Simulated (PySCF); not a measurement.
# HS···H2Al: magnetic exchange, part 2 of 2

PySCF 2.14.0. Atoms count from 0. The steps go on from the part before.

### Step 6. Magnetic exchange: r2SCAN/def2-TZVP, other SCF options

What the job is given:

```
{"job": {"kind": "bs", "xc": "r2SCAN", "grid": 2, "basis": "def2-TZVP", "rks": true, "scf": {"guess": "1e", "max_cycle": 67}}, "charge": 0, "high_spin_multiplicity": 3, "spin_sites": [[[0, 1], 1], [[2, 3, 4], 1]]}
S     -0.446600     0.169000    -1.464500
H     -1.777200     0.169000    -1.464500
Al     0.253400     0.169000     0.976300
H      1.456900     0.563400     0.033000
H      0.513500    -1.070600     1.919800
```

With the program's defaults for keys left out, this is: r2SCAN/def2-TZVP high-spin, broken-symmetry and restricted single points, gas phase.

The program printed:

```text
high-spin state, multiplicity 3
final grid: 39752 points
cycle   1  E = -480.8041510760  dE =  8.240e+01  |g| = 6.639e+00  |ddm| = 2.879e+01
cycle   2  E = -464.6168894213  dE =  1.619e+01  |g| = 1.833e+01  |ddm| = 2.901e+01
cycle   3  E = -499.1531013420  dE = -3.454e+01  |g| = 1.617e+01  |ddm| = 3.571e+00
cycle   4  E = -517.8744642339  dE = -1.872e+01  |g| = 1.557e+01  |ddm| = 1.751e+00
cycle   5  E = -518.4723718861  dE = -5.979e-01  |g| = 1.548e+01  |ddm| = 8.769e-02
cycle   6  E = -540.4368227320  dE = -2.196e+01  |g| = 1.461e+01  |ddm| = 1.515e+00
cycle   7  E = -541.1844587316  dE = -7.476e-01  |g| = 1.446e+01  |ddm| = 2.533e-01
cycle   8  E = -541.3170399269  dE = -1.326e-01  |g| = 1.443e+01  |ddm| = 2.270e-01
cycle   9  E = -541.3185405132  dE = -1.501e-03  |g| = 1.443e+01  |ddm| = 4.692e-02
cycle  10  E = -445.9703390100  dE =  9.535e+01  |g| = 1.207e+01  |ddm| = 1.146e+01
cycle  11  E = -627.7380205052  dE = -1.818e+02  |g| = 6.897e+00  |ddm| = 9.667e+00
cycle  12  E = -606.7443364243  dE =  2.099e+01  |g| = 7.551e+00  |ddm| = 3.582e+00
cycle  13  E = -641.7688488030  dE = -3.502e+01  |g| = 1.556e+00  |ddm| = 3.736e+00
cycle  14  E = -637.5633292197  dE =  4.206e+00  |g| = 1.954e+00  |ddm| = 3.410e+00
cycle  15  E = -642.2041197156  dE = -4.641e+00  |g| = 2.916e-01  |ddm| = 3.370e+00
cycle  16  E = -642.2199420866  dE = -1.582e-02  |g| = 2.200e-01  |ddm| = 6.074e-01
cycle  17  E = -642.2614949936  dE = -4.155e-02  |g| = 1.183e-01  |ddm| = 4.389e-01
cycle  18  E = -642.2733425340  dE = -1.185e-02  |g| = 3.547e-02  |ddm| = 2.174e-01
cycle  19  E = -642.2746187377  dE = -1.276e-03  |g| = 8.579e-03  |ddm| = 4.313e-02
cycle  20  E = -642.2747191662  dE = -1.004e-04  |g| = 6.997e-03  |ddm| = 2.156e-02
cycle  21  E = -642.2747734356  dE = -5.427e-05  |g| = 4.854e-03  |ddm| = 1.592e-02
cycle  22  E = -642.2748000660  dE = -2.663e-05  |g| = 1.874e-03  |ddm| = 7.938e-03
cycle  23  E = -642.2748044643  dE = -4.398e-06  |g| = 1.050e-03  |ddm| = 5.406e-03
cycle  24  E = -642.2748053689  dE = -9.046e-07  |g| = 5.550e-04  |ddm| = 1.700e-03
cycle  25  E = -642.2748056760  dE = -3.071e-07  |g| = 1.561e-04  |ddm| = 1.199e-03
cycle  26  E = -642.2748056956  dE = -1.963e-08  |g| = 9.333e-05  |ddm| = 3.321e-04
cycle  27  E = -642.2748057041  dE = -8.509e-09  |g| = 1.744e-05  |ddm| = 1.630e-04
converged SCF energy = -642.2748057041

broken-symmetry state, M_S = 0, start: spins of the second site flipped
final grid: 39752 points
cycle   1  E = -642.2894393310  dE = -2.241e-02  |g| = 1.990e-01  |ddm| = 9.608e-01
cycle   2  E = -641.4530740280  dE =  8.364e-01  |g| = 8.560e-01  |ddm| = 1.336e+00
cycle   3  E = -642.3276999653  dE = -8.746e-01  |g| = 5.074e-02  |ddm| = 1.233e+00
cycle   4  E = -642.3295484086  dE = -1.848e-03  |g| = 4.140e-02  |ddm| = 1.478e-01
cycle   5  E = -642.3310905022  dE = -1.542e-03  |g| = 9.860e-03  |ddm| = 5.314e-02
cycle   6  E = -642.3311887721  dE = -9.827e-05  |g| = 3.543e-03  |ddm| = 1.557e-02
cycle   7  E = -642.3312184768  dE = -2.970e-05  |g| = 2.400e-03  |ddm| = 1.147e-02
cycle   8  E = -642.3312425098  dE = -2.403e-05  |g| = 1.366e-03  |ddm| = 1.091e-02
cycle   9  E = -642.3312599945  dE = -1.748e-05  |g| = 9.378e-04  |ddm| = 1.280e-02
cycle  10  E = -642.3312688789  dE = -8.884e-06  |g| = 5.294e-04  |ddm| = 1.087e-02
cycle  11  E = -642.3312716339  dE = -2.755e-06  |g| = 3.147e-04  |ddm| = 6.044e-03
cycle  12  E = -642.3312727858  dE = -1.152e-06  |g| = 9.930e-05  |ddm| = 5.987e-03
cycle  13  E = -642.3312728299  dE = -4.412e-08  |g| = 6.560e-05  |ddm| = 9.122e-04
cycle  14  E = -642.3312728358  dE = -5.933e-09  |g| = 3.504e-05  |ddm| = 1.915e-04
converged SCF energy = -642.3312728358

<S^2> high spin = 2.0095, broken symmetry = 0.0000
E(HS) - E(BS) = 12393.10 cm-1
J_noodleman = -12393.10 cm-1
J_unprojected = -6196.55 cm-1
J_yamaguchi = -6167.24 cm-1

restricted closed-shell singlet
final grid: 39752 points
cycle   1  E = -480.7316578691  dE =  8.232e+01  |g| = 9.440e+00  |ddm| = 4.006e+01
cycle   2  E = -465.6591586579  dE =  1.507e+01  |g| = 2.589e+01  |ddm| = 4.026e+01
cycle   3  E = -516.4695944626  dE = -5.081e+01  |g| = 2.244e+01  |ddm| = 4.901e+00
cycle   4  E = -518.6553557189  dE = -2.186e+00  |g| = 2.193e+01  |ddm| = 4.305e-01
cycle   5  E = -603.8202791850  dE = -8.516e+01  |g| = 1.856e+01  |ddm| = 4.955e+00
cycle   6  E = -485.1278269518  dE =  1.187e+02  |g| = 2.176e+01  |ddm| = 6.272e+00
cycle   7  E = -485.1269526016  dE =  8.744e-04  |g| = 2.175e+01  |ddm| = 2.601e-02
cycle   8  E = -485.1459495719  dE = -1.900e-02  |g| = 2.175e+01  |ddm| = 3.474e-02
cycle   9  E = -486.0013682563  dE = -8.554e-01  |g| = 2.153e+01  |ddm| = 2.770e-01
cycle  10  E = -523.0202558505  dE = -3.702e+01  |g| = 1.057e+01  |ddm| = 1.671e+01
cycle  11  E = -539.9181250973  dE = -1.690e+01  |g| = 1.775e+01  |ddm| = 1.416e+01
cycle  12  E = -541.4062234921  dE = -1.488e+00  |g| = 1.743e+01  |ddm| = 3.520e-01
cycle  13  E = -621.4662863943  dE = -8.006e+01  |g| = 1.183e+01  |ddm| = 4.125e+00
cycle  14  E = -555.5001501587  dE =  6.597e+01  |g| = 1.481e+01  |ddm| = 3.657e+00
cycle  15  E = -625.3211958761  dE = -6.982e+01  |g| = 9.792e+00  |ddm| = 3.090e+00
cycle  16  E = -627.9732276607  dE = -2.652e+00  |g| = 8.551e+00  |ddm| = 2.287e+00
cycle  17  E = -630.5195140046  dE = -2.546e+00  |g| = 7.944e+00  |ddm| = 1.922e+00
cycle  18  E = -634.6187022249  dE = -4.099e+00  |g| = 6.607e+00  |ddm| = 1.329e+00
cycle  19  E = -632.3940366776  dE =  2.225e+00  |g| = 3.616e+00  |ddm| = 9.970e+00
cycle  20  E = -635.9166604733  dE = -3.523e+00  |g| = 3.810e+00  |ddm| = 9.490e+00
cycle  21  E = -641.9636897310  dE = -6.047e+00  |g| = 8.497e-01  |ddm| = 3.604e+00
cycle  22  E = -642.1744217078  dE = -2.107e-01  |g| = 5.679e-01  |ddm| = 1.762e+00
cycle  23  E = -642.2532289579  dE = -7.881e-02  |g| = 4.004e-01  |ddm| = 1.215e+00
cycle  24  E = -642.3279956009  dE = -7.477e-02  |g| = 8.673e-02  |ddm| = 6.234e-01
cycle  25  E = -642.3300638930  dE = -2.068e-03  |g| = 5.421e-02  |ddm| = 1.656e-01
cycle  26  E = -642.3312530875  dE = -1.189e-03  |g| = 7.636e-03  |ddm| = 6.504e-02
cycle  27  E = -642.3312691181  dE = -1.603e-05  |g| = 2.722e-03  |ddm| = 9.400e-03
cycle  28  E = -642.3312726446  dE = -3.527e-06  |g| = 6.270e-04  |ddm| = 3.635e-03
cycle  29  E = -642.3312728275  dE = -1.829e-07  |g| = 1.608e-04  |ddm| = 1.135e-03
cycle  30  E = -642.3312728360  dE = -8.451e-09  |g| = 5.371e-05  |ddm| = 1.775e-04
converged SCF energy = -642.3312728360
```

Wall time 24 s (1 thread of Arm Neoverse V2, shared host).

The broken-symmetry state collapsed to a closed shell, so its J has no meaning.

In short:

| quantity | value |
| --- | --- |
| closed shell less high spin | -35.4 kcal/mol |

### Step 7. Spin gaps side by side

J for H = −2J S1·S2; the gap is low spin less high spin (projected; unprojected where the broken-symmetry state collapsed; or NEVPT2):

```
step                                 level  geometry  J (cm⁻¹)  gap (kcal/mol)   time
   2  CASSCF and SC-NEVPT2/def2-TZVP (2,2)       one         –           -41.7  2.1 s
   3                          HF/def2-TZVP       one         –           -21.3  1.4 s
   4                      r2SCAN/def2-TZVP       one         –           -35.4   14 s
   5                     HF/6-31G*, grid 1       one         –           -22.5  0.6 s
   6   r2SCAN/def2-TZVP, other SCF options       one         –           -35.4   24 s
```

CASSCF times leave out a start SCF that an earlier step had already made.

### Step 8. Outcome

This closing draws on all 2 parts.

| quantity | value |
| --- | --- |
| low less high spin (NEVPT2) (step 2, CASSCF and SC-NEVPT2/def2-TZVP (2,2)) | -41.7 kcal/mol |
| diradical index y0 (step 2, CASSCF and SC-NEVPT2/def2-TZVP (2,2)) | 0.14 |

What this shows: With the fragments in reach of a bond, these spin gaps measure that bond, and J is a formal number. In step 2 y0 is under 0.15: in the low-spin state the magnetic electrons pair up in one orbital, so J is a formal number and only the gap is given.
